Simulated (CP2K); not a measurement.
# C2H2FN (fluoroacetonitrile) at AM1, part 2 of 2

CP2K 2026.2. Earlier steps stand in the parts before.

### 3 The distorted shape

The input, mol.inp:

```
&GLOBAL
    PROJECT mol
    RUN_TYPE ENERGY_FORCE
    PRINT_LEVEL MEDIUM
&END GLOBAL
&FORCE_EVAL
    METHOD QUICKSTEP
    &DFT
        &QS
            METHOD AM1
            EPS_DEFAULT 1.0E-10
            &SE
                &COULOMB
                    CUTOFF [angstrom] 50
                    RC_RANGE [angstrom] 0
                &END COULOMB
                &EXCHANGE
                    CUTOFF [angstrom] 50
                    RC_RANGE [angstrom] 0
                &END EXCHANGE
            &END SE
        &END QS
        &POISSON
            PERIODIC NONE
            POISSON_SOLVER ANALYTIC
        &END POISSON
        &SCF
            SCF_GUESS ATOMIC
            EPS_SCF 1.0E-07
            MAX_SCF 40
            &OT
                MINIMIZER DIIS
                PRECONDITIONER FULL_ALL
            &END OT
            &OUTER_SCF
                EPS_SCF 1.0E-07
                MAX_SCF 5
            &END OUTER_SCF
        &END SCF
        &PRINT
            &MOMENTS
                PERIODIC F
                REFERENCE COM
                MAX_MOMENT 1
            &END MOMENTS
            &MO_CUBES
                NLUMO 3
                NHOMO -1
                WRITE_CUBE F
            &END MO_CUBES
            &HIRSHFELD OFF
            &END HIRSHFELD
        &END PRINT
    &END DFT
    &SUBSYS
        &CELL
            ABC 18.7 18.7 17.7
            PERIODIC NONE
        &END CELL
        &COORD
            N     -1.432564    -1.486973     0.295267
            C     -0.607964    -0.714473     0.091067
            C      0.423936     0.291527    -0.147933
            F      1.299700    -0.150000    -0.893200
            H      0.876036     0.578627     0.805567
            H     -0.030364     1.171827    -0.611133
        &END COORD
        &TOPOLOGY
            &CENTER_COORDINATES
            &END CENTER_COORDINATES
        &END TOPOLOGY
    &END SUBSYS
    &PRINT
        &FORCES ON
        &END FORCES
    &END PRINT
&END FORCE_EVAL
```

Launch:

```sh
$ OMP_NUM_THREADS=1 cp2k.psmp -i mol.inp -o mol.out
```

Output:

```text
CP2K| version string:                                       CP2K version 2026.2
 CP2K| Input file name                                                   mol.inp

 GLOBAL| Basis set file name                                           BASIS_SET
 GLOBAL| Potential file name                                           POTENTIAL
 GLOBAL| Coordinate file name                                      __STD_INPUT__
 GLOBAL| Method name                                                        CP2K
 GLOBAL| Project name                                                        mol
 GLOBAL| Run type                                                   ENERGY_FORCE
 GLOBAL| FFT library                                                       FFTW3
 GLOBAL| Diagonalization library                                       ScaLAPACK
 GLOBAL| Global print level                                               MEDIUM
 GLOBAL| Total number of message passing processes                             1
 GLOBAL| Number of threads for this process                                    1
 GLOBAL| CPU model name                                                  UNKNOWN

 CELL| Volume [angstrom^3]:                                          6189.513000
 CELL| Vector a [angstrom]:      18.700     0.000     0.000   |a| =    18.700000
 CELL| Vector b [angstrom]:       0.000    18.700     0.000   |b| =    18.700000
 CELL| Vector c [angstrom]:       0.000     0.000    17.700   |c| =    17.700000
 CELL| Angle (b,c), alpha [degree]:                                    90.000000
 CELL| Angle (a,c), beta  [degree]:                                    90.000000
 CELL| Angle (a,b), gamma [degree]:                                    90.000000
 CELL| Numerically orthorhombic:                                             YES
 CELL| Periodicity                                                          NONE

 GENERATE|  Preliminary Number of Bonds generated:                             0
 GENERATE|  Achieved consistency in connectivity generation.

                                   2008 - 2015

 SEMIEMPIRICAL|                             Coulomb Integral cutoff/taper values
 SEMIEMPIRICAL| Cutoff [a.u.]                                             94.486
 SEMIEMPIRICAL| Taper  [a.u.]                                             94.486
 SEMIEMPIRICAL| Range  [a.u.]                                              0.000

 SEMIEMPIRICAL|                            Exchange Integral cutoff/taper values
 SEMIEMPIRICAL| Cutoff [a.u.]                                             94.486
 SEMIEMPIRICAL| Taper  [a.u.]                                             94.486
 SEMIEMPIRICAL| Range  [a.u.]                                              0.000

 ATOMIC KIND INFORMATION

  1. Atomic kind: N                                     Number of atoms:       1

     Orbital Basis Set                                           Nitrogen_STO-6G

       Number of orbital shell sets:                                           2
       Number of orbital shells:                                               2
       Number of primitive Cartesian functions:                               12
       Number of Cartesian basis functions:                                    4
       Number of spherical basis functions:                                    4
       Norm type:                                                              2

     AE Potential information for                                       Nitrogen
       Gaussian exponent of the core charge distribution:               3.555556
       Electronic configuration (s p d ...):                       2   3   0   0

  2. Atomic kind: C                                     Number of atoms:       2

     Orbital Basis Set                                             Carbon_STO-6G

       Number of orbital shell sets:                                           2
       Number of orbital shells:                                               2
       Number of primitive Cartesian functions:                               12
       Number of Cartesian basis functions:                                    4
       Number of spherical basis functions:                                    4
       Norm type:                                                              2

     AE Potential information for                                         Carbon
       Gaussian exponent of the core charge distribution:               3.373250
       Electronic configuration (s p d ...):                       2   2   0   0

  3. Atomic kind: F                                     Number of atoms:       1

     Orbital Basis Set                                           Fluorine_STO-6G

       Number of orbital shell sets:                                           2
       Number of orbital shells:                                               2
       Number of primitive Cartesian functions:                               12
       Number of Cartesian basis functions:                                    4
       Number of spherical basis functions:                                    4
       Norm type:                                                              2

     AE Potential information for                                       Fluorine
       Gaussian exponent of the core charge distribution:               3.858025
       Electronic configuration (s p d ...):                       2   5   0   0

  4. Atomic kind: H                                     Number of atoms:       2

     Orbital Basis Set                                           Hydrogen_STO-6G

       Number of orbital shell sets:                                           1
       Number of orbital shells:                                               1
       Number of primitive Cartesian functions:                                6
       Number of Cartesian basis functions:                                    1
       Number of spherical basis functions:                                    1
       Norm type:                                                              2

     AE Potential information for                                       Hydrogen
       Gaussian exponent of the core charge distribution:              12.500000
       Electronic configuration (s p d ...):                       1   0   0   0

 MOLECULE KIND INFORMATION

 All atoms are their own molecule, skipping detailed information

 TOTAL NUMBERS AND MAXIMUM NUMBERS

  Total number of            - Atomic kinds:                                   4
                             - Atoms:                                          6
                             - Shell sets:                                    10
                             - Shells:                                        10
                             - Primitive Cartesian functions:                 60
                             - Cartesian basis functions:                     18
                             - Spherical basis functions:                     18

  Maximum angular momentum of the orbital basis functions:                     1

 MODULE QUICKSTEP: ATOMIC COORDINATES IN ANGSTROM

   Atom Kind Element         X             Y             Z       Z(eff)     Mass
      1    1 N     7      7.983868      8.020600      9.189084   5.0000  14.0067
      2    2 C     6      8.808468      8.793100      8.984884   4.0000  12.0107
      3    2 C     6      9.840368      9.799100      8.745884   4.0000  12.0107
      4    3 F     9     10.716132      9.357573      8.000617   7.0000  18.9984
      5    4 H     1     10.292468     10.086200      9.699384   1.0000   1.0079
      6    4 H     1      9.386068     10.679400      8.282684   1.0000   1.0079

 SCF PARAMETERS         Density guess:                                    ATOMIC
                        --------------------------------------------------------
                        max_scf:                                              40
                        max_scf_history:                                       0
                        max_diis:                                              4
                        --------------------------------------------------------
                        eps_scf:                                        1.00E-07
                        eps_scf_history:                                0.00E+00
                        eps_diis:                                       0.00E+00
                        eps_eigval:                                     1.00E-05
                        --------------------------------------------------------
                        level_shift [a.u.]:                             0.000000
                        --------------------------------------------------------
                        Outer loop SCF in use
                        No variables optimised in outer loop
                        eps_scf                                         1.00E-07
                        max_scf                                                5
                        No outer loop optimization
                        step_size                                       5.00E-01

 PW_GRID| Information for grid number                                          1
 PW_GRID| Cutoff [a.u.]                                                      1.0
 PW_GRID| spherical cutoff:                                                   NO
 PW_GRID|   Bounds   1             -7       7                Points:          15
 PW_GRID|   Bounds   2             -7       7                Points:          15
 PW_GRID|   Bounds   3             -7       7                Points:          15
 PW_GRID| Volume element (a.u.^3)   12.38         Volume (a.u.^3)     41768.9046
 PW_GRID| Grid span                                                    FULLSPACE

 POISSON| Solver                                                        ANALYTIC
 POISSON| Periodicity                                                       NONE

 Extrapolation method: initial_guess

 Number of electrons:                                                         22
 Number of occupied orbitals:                                                 11
 Number of molecular orbitals:                                                11

 Number of orbital functions:                                                 18
 Number of independent orbital functions:                                     18

 SCF WAVEFUNCTION OPTIMIZATION

  ----------------------------------- OT ---------------------------------------
  Minimizer      : DIIS                : direct inversion
                                         in the iterative subspace
                                         using   7 DIIS vectors
                                         safer DIIS on
  Preconditioner : FULL_ALL            : diagonalization, state selective
  Precond_solver : DEFAULT
  stepsize       :    0.15000000                  energy_gap     :    0.08000000
  eps_taylor     :   0.10000E-15                  max_taylor     :             4
  ----------------------------------- OT ---------------------------------------

  Step     Update method      Time    Convergence         Total energy    Change
  ------------------------------------------------------------------------------
     1 OT DIIS     0.15E+00    0.0     0.55174581       -29.4684501640 -2.95E+01
     2 OT DIIS     0.15E+00    0.0     0.44637734       -32.4585004582 -2.99E+00
     3 OT DIIS     0.15E+00    0.0     0.22889318       -34.3797921274 -1.92E+00
[... 36 lines of this table left out ...]
    40 OT DIIS     0.15E+00    0.0     0.00010161       -35.8038906140 -1.77E-07

  Leaving inner SCF loop after reaching    40 steps.

  Core-core repulsion energy [eV]:                           1279.45181860711250
  Core Hamiltonian energy [eV]:                             -1583.27900402241494
  Two-electron integral energy [eV]:                        -1340.89245127880918
  Electronic energy [eV]:                                   -2253.72522966181987

  Total energy [eV]:                                         -974.27341105470703

  Atomic reference energy [eV]:                               974.18175438781691
  Heat of formation [kcal/mol]:                                -2.11365311839573

  outer SCF iter =    1 RMS gradient =   0.10E-03 energy =        -35.8038906140

  ----------------------------------- OT ---------------------------------------
  Minimizer      : DIIS                : direct inversion
                                         in the iterative subspace
                                         using   7 DIIS vectors
                                         safer DIIS on
  Preconditioner : FULL_ALL            : diagonalization, state selective
  Precond_solver : DEFAULT
  stepsize       :    0.15000000                  energy_gap     :    0.08000000
  eps_taylor     :   0.10000E-15                  max_taylor     :             4
  ----------------------------------- OT ---------------------------------------

  Step     Update method      Time    Convergence         Total energy    Change
  ------------------------------------------------------------------------------
     1 OT DIIS     0.15E+00    0.0     0.00022096       -35.8038909568 -3.43E-07
     2 OT DIIS     0.15E+00    0.0     0.00012861       -35.8038921008 -1.14E-06
     3 OT DIIS     0.15E+00    0.0     0.00002282       -35.8038927043 -6.04E-07
     4 OT DIIS     0.15E+00    0.0     0.00000548       -35.8038927270 -2.27E-08
     5 OT DIIS     0.15E+00    0.0     0.00000153       -35.8038927283 -1.35E-09
     6 OT DIIS     0.15E+00    0.0     0.00000038       -35.8038927284 -1.05E-10
     7 OT DIIS     0.15E+00    0.0     0.00000008       -35.8038927284 -6.62E-12

  *** SCF run converged in     7 steps ***

  Core-core repulsion energy [eV]:                           1279.45181860711250
  Core Hamiltonian energy [eV]:                             -1583.27695132465055
  Two-electron integral energy [eV]:                        -1340.89667175037539
  Electronic energy [eV]:                                   -2253.72528719983802

  Total energy [eV]:                                         -974.27346859272575

  Atomic reference energy [eV]:                               974.18175438781691
  Heat of formation [kcal/mol]:                                -2.11497997673334

  outer SCF iter =    2 RMS gradient =   0.81E-07 energy =        -35.8038927284
  outer SCF loop converged in   2 iterations or   47 steps

 POPULATION ANALYSIS

  # Atom   Element   Kind        Atomic population                    Net charge
       1      N         1                 5.007199                     -0.007199
       2      C         2                 4.215386                     -0.215386
       3      C         2                 3.816979                      0.183021
       4      F         3                 7.126758                     -0.126758
       5      H         4                 0.916836                      0.083164
       6      H         4                 0.916843                      0.083157
 # Total charge                          22.000000                      0.000000

 SE_DIPOLE| Dipole type                                             non-periodic
 SE_DIPOLE| Moment [a.u.]          -0.38342810      -0.86855328      -0.11837143
 SE_DIPOLE| Moment [Debye]         -0.97457693      -2.20764203      -0.30087014
 SE_DIPOLE| Derivative [a.u.]       0.00000000       0.00000000       0.00000000

 *** WARNING in qs_scf_post_se.F:140 :: Printing of MO cube files not ***
 *** implemented for Semi-Empirical method.                           ***

 ENERGY| Total FORCE_EVAL ( QS ) energy [hartree]            -35.803892728446819

 FORCES| Atomic forces [hartree/bohr]
 FORCES|   Atom     x               y               z               |f|
 FORCES|      1 -2.78346110E-02 -2.76267184E-02  6.24065224E-03   3.97107905E-02
 FORCES|      2 -3.94466369E-03  1.66885051E-02  9.51566304E-03   1.96115888E-02
 FORCES|      3 -1.26453201E-01  4.83076040E-02  1.01166329E-01   1.68993085E-01
 FORCES|      4  1.76796720E-01 -7.92881897E-02 -1.46317478E-01   2.42801363E-01
 FORCES|      5  4.20150773E-03  1.21254493E-02  3.57569176E-02   3.79899505E-02
 FORCES|      6 -2.27657520E-02  2.97933497E-02 -6.36208383E-03   3.80315562E-02
 FORCES| Sum    -1.66533454E-16 -8.32667268E-16  3.60822483E-16
 FORCES| Total atomic force                                       9.22638085E-16

 MEMORY| Estimated peak process memory [MiB]                                 139

 -------------------------------------------------------------------------------
 ----                             MULTIGRID INFO                            ----
 -------------------------------------------------------------------------------
 total grid count     :          1806              cutoff [a.u.]            1.00

 -------------------------------------------------------------------------------
 -                                                                             -
 -                                T I M I N G                                  -
 -                                                                             -
 -------------------------------------------------------------------------------
 SUBROUTINE                       CALLS  ASD         SELF TIME        TOTAL TIME
                                MAXIMUM       AVERAGE  MAXIMUM  AVERAGE  MAXIMUM
 CP2K                                 1  1.0    0.003    0.003    0.367    0.367
 qs_forces                            1  2.0    0.000    0.000    0.360    0.360
 qs_energies                          1  3.0    0.000    0.000    0.359    0.359
 scf_env_do_scf                       1  4.0    0.000    0.000    0.356    0.356
 scf_env_do_scf_inner_loop           47  5.0    0.003    0.003    0.347    0.347
 qs_scf_new_mos                      47  6.0    0.000    0.000    0.316    0.316
 qs_scf_loop_do_ot                   47  7.0    0.000    0.000    0.316    0.316
 ot_scf_mini                         47  8.0    0.000    0.000    0.302    0.302
 dbcsr_multiply_generic            1025 11.3    0.017    0.017    0.276    0.276
 ot_mini                             47  9.0    0.000    0.000    0.210    0.210
 qs_ot_get_derivative                47 10.0    0.000    0.000    0.164    0.164
 make_m2s                          2050 12.3    0.008    0.008    0.113    0.113
 qs_ot_get_derivative_diag           39 11.0    0.000    0.000    0.109    0.109
 multiply_cannon                   1025 12.3    0.048    0.048    0.078    0.078
 qs_ot_get_p                         49  8.9    0.000    0.000    0.066    0.066
 -------------------------------------------------------------------------------

 -------------------------------------------------------------------------------
```

Run time: 0.6 s. Hardware: 1 thread of Arm Neoverse V1, shared host.

### 4 Results

The summary covers parts 1 to 2.

At AM1:

```
                                                         quantity           value
                                        first shape: total energy    -35.83629 Eh
                                       first shape: dipole moment          2.46 D
           first shape: heat of formation at this unrelaxed shape  -22.4 kcal/mol
                            first shape: largest force on an atom      1.993 eV/Å
                                    distorted shape: total energy    -35.80389 Eh
                                   distorted shape: dipole moment          2.43 D
       distorted shape: heat of formation at this unrelaxed shape   -2.1 kcal/mol
                        distorted shape: largest force on an atom     12.485 eV/Å
energy change with the C3–F4 bond shortened from 1.369 to 1.232 Å        0.882 eV
```

**Reading.** With the C3–F4 bond shortened from 1.369 to 1.232 Å the energy rises by 0.88 eV (85.1 kJ/mol). The first shape isn't relaxed at this level, so the change isn't measured from a minimum. The largest force (first shape) is 1.99 eV/Å: the shape isn't a stationary point for this species at this level.
